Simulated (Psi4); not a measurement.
# OF2 (oxygen difluoride) at TPSS/3ZaPa-NR (sweep point 2)

Aim: the vertical electron affinity of OF2 (oxygen difluoride) at TPSS/3ZaPa-NR (sweep point 2), from 2 runs. 

The results are computed with Psi4 1.11.

## (1) The system as given

OF2 has 3 atoms, charge 0, and is taken as a singlet. SMILES: `FOF`. Geometry: relaxed at PBE0-D4/def2-TZVP.

Bond lengths: F1–O2 1.381 Å, O2–F3 1.381 Å. Angles: F1–O2–F3 103.9°.

## (2) The energy at TPSS/3ZaPa-NR (sweep point 2)

Input file job.inp:

```
memory 1.6 GB

molecule system {
  F      1.80145702    -0.64243129     0.92269657
  O      0.00098266     1.06563546     0.11723861
  F     -1.80243967    -0.42322306    -1.03993518
  units au
  symmetry c1
}

set basis 3ZaPa-NR
set reference rks
set puream true
set scf_type pk
set dft_radial_points 99
set dft_spherical_points 590

energy_value = energy('tpss')
```

The run is started by

```sh
$ psi4 job.inp job.out -n 1
```

job.out:

```text
[...]
  Running in c1 symmetry.
[...]
  Nuclear repulsion =   74.899326465637344
[...]
  Multiplicity = 1
[...]
  Nalpha       = 13
  Nbeta        = 13
[...]
    Number of basis functions: 117
[...]
   @RKS iter   1:  -274.80578316449925   -2.61396e-01   2.77851e-03 ADIIS/DIIS
[...]
   @RKS iter   7:  -274.83117259491610   -3.66686e-08   6.96458e-07 DIIS
[...]
    Orbital Energies [Eh]
    ---------------------
    Doubly Occupied:
       1A    -24.492541     2A    -24.492530     3A    -19.099604
       4A     -1.279854     5A     -1.166021     6A     -0.881438
       7A     -0.585167     8A     -0.532198     9A     -0.498988
      10A     -0.407226    11A     -0.403162    12A     -0.393407
      13A     -0.283004
[...]
  @RKS Final Energy:  -274.83117259491610
   => Energetics <=
    Nuclear Repulsion Energy =             74.8993264656373441
    One-Electron Energy =                -530.3741620223526070
    Two-Electron Energy =                 209.9903361593734985
    DFT Exchange-Correlation Energy =     -29.3466731975743187
    Empirical Dispersion Energy =           0.0000000000000000
    VV10 Nonlocal Energy =                  0.0000000000000000
    Total Energy =                       -274.8311725949160973
[...]
 Multipole Moments:
 ------------------------------------------------------------------------------------
     Multipole            Electronic (a.u.)      Nuclear  (a.u.)        Total (a.u.)
 ------------------------------------------------------------------------------------
 L = 1.  Multiply by 2.5417464519 to convert [e a0] to [Debye]
 Dipole X            :         -0.0202415            0.0256463            0.0054047
 Dipole Y            :         -0.3769486            0.4778271            0.1008785
 Dipole Z            :          0.0000000            0.0000000            0.0000000
 Magnitude           :                                                    0.1010232
[...]
```

It took 26 s on 1 thread of Intel Xeon at 2.70GHz, shared host; peak memory 0.74 GiB.

## (3) The doublet anion

Input file job.inp:

```
memory 1600 MB

molecule mol {
  -1 2
  F      1.80145702    -0.64243129     0.92269657
  O      0.00098266     1.06563546     0.11723861
  F     -1.80243967    -0.42322306    -1.03993518
  units au
  symmetry c1
}

set globals {
  basis                3ZaPa-NR
  reference            uks
  puream               true
  scf_type             pk
  dft_radial_points    99
  dft_spherical_points 590
  maxiter              100
}

E, wfn = energy("tpss", return_wfn=True)
```

The run is started by

```sh
$ psi4 job.inp job.out -n 1
```

job.out:

```text
[...]
  Running in c1 symmetry.
[...]
  Nuclear repulsion =   74.899326465637344
[...]
  Multiplicity = 2
[...]
  Nalpha       = 14
  Nbeta        = 13
[...]
    Number of basis functions: 117
[...]
   @UKS iter   1:  -274.64946272676957   -1.05076e-01   5.39779e-03 DIIS/ADIIS
[...]
   @UKS iter  11:  -274.80386582650652   -1.43793e-08   2.34298e-07 DIIS
[...]
   @S^2 Observed:                7.519828161E-01
[...]
    Orbital Energies [Eh]
    ---------------------
    Alpha Occupied:
       1A    -24.161093     2A    -24.161079     3A    -18.724629
       4A     -0.960945     5A     -0.855948     6A     -0.572083
       7A     -0.274432     8A     -0.230594     9A     -0.192217
      10A     -0.107591    11A     -0.103286    12A     -0.093131
      13A      0.029943    14A      0.158226
    Alpha Virtual:
      15A      0.189654    16A      0.227113    17A      0.242583
      18A      0.250859    19A      0.276566    20A      0.324019
      21A      0.347168    22A      0.352084    23A      0.356469
      24A      0.392040    25A      0.409534    26A      0.537169
[...]
  @UKS Final Energy:  -274.80386582650652
   => Energetics <=
    Nuclear Repulsion Energy =             74.8993264656373441
    One-Electron Energy =                -538.6346126365619966
    Two-Electron Energy =                 218.6274417122596390
    DFT Exchange-Correlation Energy =     -29.6960213678415030
    Empirical Dispersion Energy =           0.0000000000000000
    VV10 Nonlocal Energy =                  0.0000000000000000
    Total Energy =                       -274.8038658265065237
[...]
 Multipole Moments:
 ------------------------------------------------------------------------------------
     Multipole            Electronic (a.u.)      Nuclear  (a.u.)        Total (a.u.)
 ------------------------------------------------------------------------------------
 L = 1.  Multiply by 2.5417464519 to convert [e a0] to [Debye]
 Dipole X            :         -0.0327043            0.0256463           -0.0070580
 Dipole Y            :         -0.6118735            0.4778271           -0.1340464
 Dipole Z            :          0.0000000            0.0000000            0.0000000
 Magnitude           :                                                    0.1342321
[...]
```

Wall time 51 s (1 thread of Intel Xeon at 2.70GHz, shared host); peak memory 0.74 GiB.

## (4) Results

Level: TPSS/3ZaPa-NR (sweep point 2).

```
                                         quantity          value
                        singlet OF2: total energy  -274.83117 Eh
                       singlet OF2: dipole moment         0.26 D
                         singlet OF2: HOMO energy       -7.70 eV
                         singlet OF2: LUMO energy       -3.49 eV
                       singlet OF2: HOMO–LUMO gap        4.21 eV
                      doublet anion: total energy  -274.80387 Eh
doublet anion: HOMO energy (highest over α and β)        4.31 eV
 doublet anion: LUMO energy (lowest over α and β)        5.16 eV
                              doublet anion: ⟨S²⟩          0.752
vertical electron affinity (to the doublet anion)      -0.743 eV
```

In words: The anion lies 0.74 eV (17.1 kcal/mol) above the neutral: the electron isn't bound at this level, and such a value depends on the basis. The HOMO (doublet anion) lies at positive energy, 4.31 eV, as semi-local functionals often give for anions; only total energies tell whether the electron is bound.
